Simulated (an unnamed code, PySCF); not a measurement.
Gas-phase enthalpy of formation at 298 K, by the atomisation route, of NC1CCC1 (SMILES; C4H9N). Each molecule is optimised on its own at B3LYP-D3(BJ)/def2-TZVP (unnamed code), one conformer each, not searched for the lowest. Cores are frozen in the correlated levels unless marked. UHF or UKS for open shells. No spin-orbit coupling. No relativistic terms. Basis-set limits of correlation are two-point, X^-3; Hartree-Fock from the larger set. Thermal terms are rigid-rotor harmonic-oscillator values from B3LYP-D3(BJ) frequencies (PySCF) at 298.15 K and 1 atm. 1 Eh = 627.5095 kcal/mol.

| species | count | E, CCSD(T)/CBS(aug-cc-pVTZ,aug-cc-pVQZ) (unnamed code) (Eh) | E, PBE/def2-TZVPD (unnamed code) (Eh) | measured ΔHf at 0 K (kcal/mol) | H(298) - H(0) of the element (kcal/mol) |
|---|---|---|---|---|---|
| NC1CCC1 | 1 | -212.28419 | -212.35402 | - | - |
| C atom | 4 | -37.78944 | -37.79605 | 169.98 | 0.25 |
| H atom | 9 | -0.49995 | -0.49962 | 51.63 | 1.01 |
| N atom | 1 | -54.52984 | -54.53224 | 112.53 | 1.04 |

Molecule: zero-point energy 80.04, H(298) - H(0) 4.00 kcal/mol. The route leaves out scalar relativity and anharmonic zero-point terms, the atoms' spin-orbit terms, and in the frozen-core level the core correlation. Atomic data: G2/97 table in ASE.

Question: Work out De, D0 and ΔHf at 0 and 298 K at both levels, and their errors against the measured value.

Answer: 
The atoms' values sum to 1257.12 (0 K) and 11.13 (thermal), in kcal/mol.
- CCSD(T)/CBS(aug-cc-pVTZ,aug-cc-pVQZ): De = 1315.91; D0 = 1315.91 - 80.04 = 1235.87; ΔHf(0 K) = 1257.12 - 1235.87 = 21.25; ΔHf(298 K) = 21.25 + 4.00 - 11.13 = 14.12; error +4.3.
- PBE/def2-TZVPD: De = 1343.50; D0 = 1343.50 - 80.04 = 1263.46; ΔHf(0 K) = 1257.12 - 1263.46 = -6.34; ΔHf(298 K) = -6.34 + 4.00 - 11.13 = -13.47; error -23.3.
Measured: 9.8 kcal/mol (CRC Handbook, as tabulated in the package chemicals). This is an older compilation, not checked against later work.
